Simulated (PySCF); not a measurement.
Gas-phase reaction: C₄H₆ (butadiene) + 2 H₂O ⇌ CH₃COOH + C₂H₆

Computed with PySCF and rigid-rotor harmonic-oscillator thermochemistry at 1 bar. 'Table' is the NASA 1993 thermochemical table (part measured, part estimated). † marks an energy on the PBE0/def2-TZVP geometry and frequencies; other levels use their own. MP2 and CCSD(T) freeze the core. 6-31G* has spherical d functions here. All species are closed-shell singlets. B3LYP is the form with VWN-RPA correlation. For this reaction the table lies outside the span of B3LYP, CCSD(T), M06-2X, MP2, PBE0, r2SCAN, ωB97M-V, ωB97X-V in their largest bases here; which side is off was not settled. MP2 isn't extrapolated to the basis-set limit; its ΔH°(298 K) is -214.4 kJ in def2-SVP and -154.5 kJ in def2-TZVPP. CCSD(T) isn't extrapolated to the basis-set limit; its ΔH°(298 K) is -205.0 kJ in def2-SVP and -151.4 kJ in def2-TZVPP. The harmonic model lacks anharmonicity and excited electronic states, which grow with temperature; levels with a mode under 35 cm⁻¹ are left out. Internal rotation in C₄H₆ (butadiene), CH₃COOH, C₂H₆ is treated as a harmonic vibration of one conformer, which makes the entropy rough.

```json
[
 {"level": "table", "ΔH°(298 K), kJ": "-142.4", "minus table": "-", "ΔG°(800 K), kJ": "-20.6"},
 {"level": "B3LYP/6-31G*", "ΔH°(298 K), kJ": "-255.8", "minus table": "-113.4", "ΔG°(800 K), kJ": "-140.5"},
 {"level": "B3LYP/def2-TZVP†", "ΔH°(298 K), kJ": "-168.8", "minus table": "-26.4", "ΔG°(800 K), kJ": "-54.0"},
 {"level": "CCSD(T)/def2-SVP†", "ΔH°(298 K), kJ": "-205.0", "minus table": "-62.6", "ΔG°(800 K), kJ": "-90.1"},
 {"level": "HF/def2-TZVP†", "ΔH°(298 K), kJ": "-176.1", "minus table": "-33.7", "ΔG°(800 K), kJ": "-61.3"},
 {"level": "M06-2X/def2-TZVP†", "ΔH°(298 K), kJ": "-177.3", "minus table": "-34.9", "ΔG°(800 K), kJ": "-62.5"},
 {"level": "MP2/def2-TZVPP†", "ΔH°(298 K), kJ": "-154.5", "minus table": "-12.1", "ΔG°(800 K), kJ": "-39.6"},
 {"level": "PBE0/def2-SVP†", "ΔH°(298 K), kJ": "-241.2", "minus table": "-98.8", "ΔG°(800 K), kJ": "-126.4"},
 {"level": "PBE0/def2-TZVP", "ΔH°(298 K), kJ": "-191.5", "minus table": "-49.1", "ΔG°(800 K), kJ": "-76.6"},
 {"level": "ωB97M-V/def2-TZVP†", "ΔH°(298 K), kJ": "-183.2", "minus table": "-40.8", "ΔG°(800 K), kJ": "-68.4"}
]
```
